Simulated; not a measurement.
Geometry optimisation, RKS BHLYP-D4/STO-3G.

Input:

```yaml
crystal:
  periodic: [false, false, false]
  atoms:
    - { symbol: C, position_ang: [-0.0283, -2.2009, -0.4311] }
    - { symbol: C, position_ang: [0.9464, -1.1323, 0.0098] }
    - { symbol: C, position_ang: [0.3048, 0.1801, 0.5155] }
    - { symbol: O, position_ang: [1.4667, 0.9853, 1.0196] }
    - { symbol: "N", position_ang: [-0.3221, 0.9185, -0.5434] }
    - { symbol: C, position_ang: [-1.0836, 2.0666, 0.0125] }
    - { symbol: H, position_ang: [0.4492, -3.0928, -0.6994] }
    - { symbol: H, position_ang: [-0.5855, -1.8005, -1.3341] }
    - { symbol: H, position_ang: [-0.7945, -2.3495, 0.3947] }
    - { symbol: H, position_ang: [1.6518, -0.919, -0.7858] }
    - { symbol: H, position_ang: [1.5531, -1.5698, 0.8287] }
    - { symbol: H, position_ang: [-0.3265, -0.0417, 1.3726] }
    - { symbol: H, position_ang: [1.6076, 1.5197, 0.2278] }
    - { symbol: H, position_ang: [-1.0033, 0.3226, -0.9905] }
    - { symbol: H, position_ang: [-1.5819, 2.5609, -0.8036] }
    - { symbol: H, position_ang: [-1.8501, 1.7496, 0.731] }
    - { symbol: H, position_ang: [-0.4227, 2.803, 0.5159] }
basis:
  gaussian: { orbitals: STO-3G }
hamiltonian:
  xc: { name: BHLYP }
  dispersion: d4
relax:
  f_tol: 0.02
  max_steps: 40
scf:
  lower_state_search: "off"
output:
  orbitals: {}
```

Run as:

```bash
$ dft run input.yaml --threads 1 --pin off --max-ram 2048MiB --backend cpu --events-out ev --progress --plain --runs-dir out
```

Q: Where does it end, and by what steps?

A: It converged. The force dipped under the threshold on the way, but the program's further checks kept it going. Limits of this set-up: minimal basis. After 9 steps the energy has fallen by 0.554 eV; H13 moved furthest, 0.35 Å.

```csv
step,energy less start (eV),largest force component (eV/Å),accepted
0,0.0000,3.980,yes
1,-0.4865,1.032,yes
2,-0.5300,0.698,yes
3,-0.5416,0.373,yes
4,-0.1254,2.804,no
5,-0.5501,0.071,yes
6,-0.5528,0.043,yes
7,-0.5533,0.016,yes
8,-0.5536,0.014,yes
9,-0.5538,0.012,yes
```

```xyz
17
Properties=species:S:1:pos:R:3
C -0.086 -2.175 -0.378
C 0.979 -1.112 -0.037
C 0.367 0.207 0.533
O 1.365 1.043 1.157
N -0.274 0.986 -0.580
C -1.141 2.065 -0.019
H 0.394 -3.095 -0.716
H -0.750 -1.831 -1.173
H -0.692 -2.407 0.500
H 1.566 -0.870 -0.928
H 1.663 -1.511 0.717
H -0.349 -0.047 1.340
H 1.891 1.363 0.357
H -0.902 0.328 -1.093
H -1.579 2.639 -0.842
H -1.954 1.686 0.618
H -0.517 2.732 0.584
```

Run time: 31 s on 1 thread of Arm Neoverse V1, on a shared host, peak memory 0.12 GiB.
